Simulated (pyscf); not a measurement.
F–CH(F)–Si(F)(F)–O–Si(F)(F)–F + HF → F–Si(F)(F)–O–Si(F)(F)–F + F–CH₂–F, a four-centre exchange (singlet surface; C–Si, F–H broken, F–Si, C–H formed). Structures and frequencies: ωB97X-D3(BJ)/def2-SVP in PySCF. Energies in eV from the separated reactants.

Small-basis levels: PySCF, no dispersion term, spherical d functions. AM1 to PM7: differences of heats of formation from MOPAC. GFN2-xTB: tblite. Cost: rough CPU time at the saddle relative to B3LYP/6-31G*, from one job on a shared machine; the higher figures for SVWN5 and PBE don't mean that pure functionals in general cost more than hybrids.

| level | barrier | reaction energy | cost |
|---|---|---|---|
| HF/STO-3G | 3.31 | -1.50 | 0.05 |
| MP2/6-31G* | 1.77 | -2.22 | – |
| SVWN5/6-31G* | 0.44 | -2.05 | 2 |
| PBE/6-31G* | 1.05 | -2.06 | 2 |
| B3LYP/STO-3G | 1.14 | -1.72 | 0.5 |
| B3LYP/3-21G | 1.12 | -2.08 | 0.6 |
| B3LYP/LANL2DZ | 2.56 | -1.41 | 0.6 |
| PBE/def2-SVP | 1.12 | -1.80 | 2 |
| B3LYP/def2-SVP | 1.57 | -1.94 | 1 |
| GFN2-xTB | 1.85 | -2.41 | – |
| PM6 | 2.22 | -1.43 | – |
| PM7 | 3.69 | -0.83 | – |
| ωB97M-D3(BJ)/def2-TZVP | 1.78 | -1.96 | – |

Against the last row the barrier runs from -1.34 (SVWN5/6-31G*) to +1.92 eV (PM7). ωB97M-D3(BJ)/def2-TZVP has limits of its own. This is the saddle that the search found; another between the same sides may lie lower.
